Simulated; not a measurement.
The input, for the program:

```yaml
crystal:
  periodic: [false, false, false]
  atoms:
    - {symbol: Al, position_ang: [0.084376, 0.005225, 1.674598]}
    - {symbol: O, position_ang: [-0.080498, 0.013599, -0.034509]}
    - {symbol: S, position_ang: [-0.003878, -0.018825, -1.640089]}
basis:
  gaussian: {orbitals: 6-31G}
magnetization: {spin_polarized: false, initial_magnetization: 1}
correlation: {method: fic_mrcisd_q_relaxed, electrons: outside_noble_gas, active_space: {window: {electrons: 5, orbitals: 6}, states: [{multiplicity: 2, weights: [1, 0.5]}, {multiplicity: 4, weights: [1]}]}}
```

```sh
$ dft run in.yaml --threads 1 --pin off --events-out ev --progress --plain --max-ram 2393MiB
```

(1) Roughly how long does this take on 1 thread of INTEL XEON PLATINUM 8581C, shared host, and how much host memory?

```
664 factors; integrals over basis functions are off by at most 1.1e-7 eV
mean field evaluation 1: about -19432.8684 eV, gradient 2.6e1 eV
mean field evaluation 2: about -19433.0588 eV, gradient 2.6e1 eV
mean field evaluation 4: about -19434.6785 eV, gradient 3.3e0 eV
mean field evaluation 8: about -19434.7409 eV, gradient 3.0e-1 eV
mean field evaluation 16: about -19434.7415 eV, gradient 1.1e-6 eV
mean field evaluation 32: about -19434.7424 eV, gradient 8.4e-3 eV
mean field evaluation 64: about -19434.7328 eV, gradient 1.5e0 eV
mean field evaluation 96: about -19434.7428 eV, gradient 8.3e-3 eV
mean field evaluation 128: about -19434.7415 eV, gradient 1.9e-6 eV
mean field -19434.74305424 eV, -714.2136339013 hartree, gradient 5.7e-6 eV, S^2 0.750000; 7 other end points of the search recorded, 0 dependent functions left out
reference -19434.74305424 eV, -714.2136339013 hartree; 19, 18 occupied and 16, 17 virtual orbitals, 664 factors
state -19435.40183220 eV, -714.2378435447 hartree
state -19435.38241457 eV, -714.2371299601 hartree
contracted CI cycle   1: correlation -0.00000000 eV, -0.0000000000 hartree, residual 1.96e1 eV
...
state -19435.40183220 eV, -714.2378435447 hartree; corrected -19440.34631643 eV, -714.4195499888 hartree
...
state -19435.38241457 eV, -714.2371299601 hartree; corrected -19440.34647071 eV, -714.4195556585 hartree
state -19432.08022841 eV, -714.1157768569 hartree
contracted CI cycle   1: correlation 0.00000000 eV, 0.0000000000 hartree, residual 1.95e1 eV
contracted CI cycle   2: correlation -4.32435887 eV, -0.1589172573 hartree, residual 3.30e0 eV
contracted CI cycle   3: correlation -4.55005036 eV, -0.1672112666 hartree, residual 1.17e0 eV
contracted CI cycle   4: correlation -4.57685807 eV, -0.1681964319 hartree, residual 4.06e-1 eV
contracted CI cycle   5: correlation -4.58150909 eV, -0.1683673537 hartree, residual 1.76e-1 eV
contracted CI cycle   6: correlation -4.58225373 eV, -0.1683947187 hartree, residual 7.17e-2 eV
contracted CI cycle   7: correlation -4.58237467 eV, -0.1683991631 hartree, residual 2.55e-2 eV
contracted CI cycle   8: correlation -4.58239065 eV, -0.1683997505 hartree, residual 9.54e-3 eV
contracted CI cycle   9: correlation -4.58239310 eV, -0.1683998404 hartree, residual 3.83e-3 eV
contracted CI cycle  10: correlation -4.58239350 eV, -0.1683998550 hartree, residual 1.56e-3 eV
state -19432.08022841 eV, -714.1157768569 hartree; corrected -19437.03310056 eV, -714.2977915513 hartree
Total energy: -19439.02106094 eV, -714.3708477477 hartree
```

Natural occupations, averaged over the states: 1.7964 1.5420 1.2027 0.4216 0.0284 0.0089.

The total printed last is the weighted mean of the 3 states, 1.325 eV above the lowest of them, and is no single state's energy.

Answers

(1) 7 s wall and 0.16 GiB.

Hardware used: one thread of Intel Xeon Platinum 8581C. The machine was shared, and the program was a development build.
